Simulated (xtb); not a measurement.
# One shape, several levels: doublet C2H4F2S+

Aim: a comparison of 3 runs (GFN2-xTB, GFN0-xTB, GFN1-xTB) of doublet C2H4F2S+. 

Program for the calculation: xtb 6.7.1.

## 1. The structure to begin with

The species is C2H4F2S+ (9 atoms), meant as a doublet with charge +1. As SMILES of the parent species, `FCSCF`. Geometry: relaxed at GFN2-xTB. This is one conformer, not always the lowest. That shape belongs to the parent species and isn't relaxed for this state.

Bond lengths: F1–C2 1.361 Å, C2–S3 1.817 Å, S3–C4 1.816 Å, C4–F5 1.362 Å, C2–H6 1.093 Å, C2–H7 1.091 Å, C4–H8 1.093 Å, C4–H9 1.091 Å. Some angles: F1–C2–S3 111.3°, C2–S3–C4 98.0°, S3–C4–F5 111.3°, F1–C2–H6 108.1°, F1–C2–H7 108.5°, S3–C2–H6 109.6°, S3–C2–H7 107.5°, S3–C4–H8 109.6°, S3–C4–H9 107.5°, F5–C4–H8 108.1°.

## 2. Energy and gradient at GFN2-xTB (run 1)

Contents of .CHRG:

```
1
```

Contents of .UHF:

```
1
```

Contents of struc.tmol:

```
$coord
      0.395349602533     -0.625537141774     -3.637155872067  f
      1.678322463064      0.702694659442     -1.846697060768  c
      1.804650654495     -1.009605079343      1.126220078493  s
     -1.521059454973     -0.790585821498      1.943715600006  c
     -2.182388009547      1.624559754818      2.535691205807  f
      0.709289803617      2.505020950804     -1.567168772413  h
      3.618976706748      0.964327241397     -2.493115676219  h
     -2.670712137411     -1.394939133415      0.337202729678  h
     -1.832448525788     -1.975935430431      3.601307767483  h
$end
```

On the command line:

```bash
$ xtb struc.tmol --grad --gfn 2 -P 1 > run.log 2> xtb.err
```

The log of the run:

```text
* xtb version 6.7.1
[...]
          :  # basis functions                  30          :
[...]
          :  # electrons                        31          :
[...]
          :  Hamiltonian                  GFN2-xTB          :
[...]
          :  net charge                          1          :
          :  unpaired electrons                  1          :
[...]
   *** convergence criteria satisfied after 11 iterations ***
[...]
         ::                     SUMMARY                     ::
         :::::::::::::::::::::::::::::::::::::::::::::::::::::
         :: total energy             -18.478309379488 Eh    ::
         :: gradient norm              0.026816595511 Eh/a0 ::
         :: HOMO-LUMO gap              5.371280351493 eV    ::
         ::.................................................::
         :: SCC energy               -18.576855637446 Eh    ::
         :: -> isotropic ES            0.137156078187 Eh    ::
         :: -> anisotropic ES          0.001260035084 Eh    ::
         :: -> anisotropic XC         -0.004839809340 Eh    ::
         :: -> dispersion             -0.003858111399 Eh    ::
         :: repulsion energy           0.098546257958 Eh    ::
         :: add. restraining           0.000000000000 Eh    ::
         :: total charge               1.000000000151 e     ::
         :::::::::::::::::::::::::::::::::::::::::::::::::::::
[...]
        16        1.0001           -0.6587529             -17.9256 (HOMO)
        17                         -0.4613620             -12.5543 (LUMO)
[...]
     #   Z          covCN         q      C6AA      α(0)
     1   9 f        0.800    -0.155    10.784     3.879
     2   6 c        3.601     0.066    20.025     6.472
     3  16 s        1.973     0.521   121.605    18.560
     4   6 c        3.601     0.066    20.025     6.472
     5   9 f        0.800    -0.156    10.787     3.880
     6   1 h        0.924     0.173     1.246     1.746
     7   1 h        0.925     0.156     1.349     1.816
     8   1 h        0.924     0.173     1.248     1.747
     9   1 h        0.925     0.156     1.350     1.817
[...]
     #   Z sym  total        # sym  WBO       # sym  WBO       # sym  WBO
 ---------------------------------------------------------------------------
     1   9 f    1.132 --     2 c    0.992     3 s    0.104
     2   6 c    3.876 --     3 s    1.017     1 f    0.992     7 h    0.939
                             6 h    0.906
     3  16 s    2.356 --     2 c    1.017     4 c    1.016     1 f    0.104
                             5 f    0.104
     4   6 c    3.876 --     3 s    1.016     5 f    0.992     9 h    0.939
                             8 h    0.906
     5   9 f    1.131 --     4 c    0.992     3 s    0.104
     6   1 h    0.969 --     2 c    0.906
     7   1 h    0.975 --     2 c    0.939
     8   1 h    0.969 --     4 c    0.906
     9   1 h    0.976 --     4 c    0.939
 ---------------------------------------------------------------------------
[...]
molecular dipole:
                 x           y           z       tot (Debye)
 q only:        1.170      -0.653       0.724
   full:        1.132      -0.632       0.699       3.744
molecular quadrupole (traceless):
[...]
          | TOTAL ENERGY              -18.478309379488 Eh   |
          | GRADIENT NORM               0.026816595511 Eh/α |
          | HOMO-LUMO GAP               5.371280351493 eV   |
           -------------------------------------------------
[...]
```

Standard error:

```text
normal termination of xtb
```

Run time: 0.03 s. Hardware: 1 thread of Intel Xeon 6975P-C (Granite Rapids), shared host.

## 3. Energy and gradient at GFN0-xTB (run 2)

Contents of detailed.inp:

```
$chrg 1
$spin 1
$end
```

Contents of input.xyz:

```xyz
9
start
F      0.20921    -0.33102    -1.92470
C      0.88813     0.37185    -0.97723
S      0.95498    -0.53426     0.59597
C     -0.80491    -0.41836     1.02857
F     -1.15487     0.85968     1.34183
H      0.37534     1.32560    -0.82931
H      1.91508     0.51030    -1.31930
H     -1.41328    -0.73817     0.17844
H     -0.96969    -1.04562     1.90573
```

On the command line:

```bash
$ xtb input.xyz --gfn 0 --grad -I detailed.inp > xtb.out
```

The log of the run, cut to the lines that bear on the results:

```text
* xtb version 6.7.1
[...]
          :  # basis functions                  34          :
[...]
          :  # electrons                        31          :
[...]
 Zeroth order Hamiltonian       ...        0 min,  0.000 sec ( 10.259%)
[...]
         ::                     SUMMARY                     ::
         :::::::::::::::::::::::::::::::::::::::::::::::::::::
         :: total energy             -15.633348761567 Eh    ::
         :: gradient norm              0.028317376453 Eh/a0 ::
         :: HOMO-LUMO gap              4.807597352671 eV    ::
         ::.................................................::
         :: H0 energy                -17.086643685592 Eh    ::
         :: repulsion energy           0.113443665895 Eh    ::
         :: electrostat energy         1.366806766764 Eh    ::
         :: -> Gsolv                   0.000000000000 Eh    ::
         ::    -> Gsasa                0.000000000000 Eh    ::
         ::    -> Gshift               0.000000000000 Eh    ::
         :: dispersion energy         -0.001725797967 Eh    ::
         :: short-range corr.         -0.025229710668 Eh    ::
         :: add. restraining           0.000000000000 Eh    ::
         :: total charge               1.000000000000 e     ::
         :::::::::::::::::::::::::::::::::::::::::::::::::::::
[...]
        16        1.0000           -0.4017937             -10.9334 (HOMO)
        17                         -0.2251177              -6.1258 (LUMO)
[...]
          | TOTAL ENERGY              -15.633348761567 Eh   |
          | GRADIENT NORM               0.028317376453 Eh/α |
          | HOMO-LUMO GAP               4.807597352671 eV   |
           -------------------------------------------------
[...]
```

Standard error:

```text
normal termination of xtb
```

Run time: 0.025 s. Hardware: 1 thread of Intel Xeon 6975P-C (Granite Rapids), shared host.

## 4. Energy and forces at GFN1-xTB (run 3)

Edit input.xyz of step 3 so:

```diff
@@ -1,3 +1,3 @@
 9
-start
+C2H4F2S
 F      0.20921    -0.33102    -1.92470
```

On the command line:

```bash
$ xtb input.xyz --grad --json --gfn 1 --chrg 1 -u 1 | tee out.txt
```

The log of the run:

```text
* xtb version 6.7.1
[...]
          :  # basis functions                  34          :
[...]
          :  # electrons                        31          :
[...]
          :  Hamiltonian                  GFN1-xTB          :
[...]
          :  net charge                          1          :
          :  unpaired electrons                  1          :
[...]
   *** convergence criteria satisfied after 14 iterations ***
[...]
         ::                     SUMMARY                     ::
         :::::::::::::::::::::::::::::::::::::::::::::::::::::
         :: total energy             -19.773126947059 Eh    ::
         :: gradient norm              0.045113947334 Eh/a0 ::
         :: HOMO-LUMO gap              5.907989514312 eV    ::
         ::.................................................::
         :: SCC energy               -19.865050333296 Eh    ::
         :: -> electrostatic           0.169766955253 Eh    ::
         :: repulsion energy           0.094458457505 Eh    ::
         :: dispersion energy         -0.002535071267 Eh    ::
         :: halogen bond corr.         0.000000000000 Eh    ::
         :: add. restraining           0.000000000000 Eh    ::
         :: total charge               1.000000000000 e     ::
         :::::::::::::::::::::::::::::::::::::::::::::::::::::
[...]
        16        1.0019           -0.7253963             -19.7390 (HOMO)
        17                         -0.5082817             -13.8310 (LUMO)
[...]
     #   Z sym  total        # sym  WBO       # sym  WBO       # sym  WBO
 ---------------------------------------------------------------------------
     1   9 F    1.166 --     2 C    0.970     3 S    0.119
     2   6 C    3.833 --     3 S    1.007     1 F    0.970     7 H    0.923
                             6 H    0.894
     3  16 S    2.404 --     2 C    1.007     4 C    1.006     5 F    0.119
                             1 F    0.119
     4   6 C    3.833 --     3 S    1.006     5 F    0.969     9 H    0.924
                             8 H    0.895
     5   9 F    1.165 --     4 C    0.969     3 S    0.119
     6   1 H    0.987 --     2 C    0.894
     7   1 H    0.989 --     2 C    0.923
     8   1 H    0.988 --     4 C    0.895
     9   1 H    0.990 --     4 C    0.924
 ---------------------------------------------------------------------------
[...]
          | TOTAL ENERGY              -19.773126947059 Eh   |
          | GRADIENT NORM               0.045113947334 Eh/α |
          | HOMO-LUMO GAP               5.907989514312 eV   |
           -------------------------------------------------
[...]
```

Standard error:

```text
normal termination of xtb
```

Wall time 0.03 s (1 thread of Intel Xeon 6975P-C (Granite Rapids), shared host).

## 5. The series

| run | level | energy (Eh) | HOMO energy (eV) | LUMO energy (eV) | dispersion energy (kJ/mol) | wall time |
| --- | --- | --- | --- | --- | --- | --- |
| 1 | GFN2-xTB | -18.478309 | -17.93 | -12.55 | -10.13 | 0.03 s |
| 2 | GFN0-xTB | -15.633349 | -10.93 | -6.13 | -4.53 | 0.025 s |
| 3 | GFN1-xTB | -19.773127 | -19.74 | -13.83 | -6.66 | 0.03 s |

## 6. Outcome

```
                          quantity         value
               run 3: total energy  -19.77313 Eh
run 3: HOMO energy (partly filled)     -19.74 eV
                run 3: LUMO energy     -13.83 eV
          run 3: dispersion energy  -6.66 kJ/mol
   run 3: largest force on an atom    1.266 eV/Å
```

**Reading.** Force-field and semi-empirical energies have zeros of their own, so their totals don't compare. All runs together took 0.085 s, the longest 0.03 s.
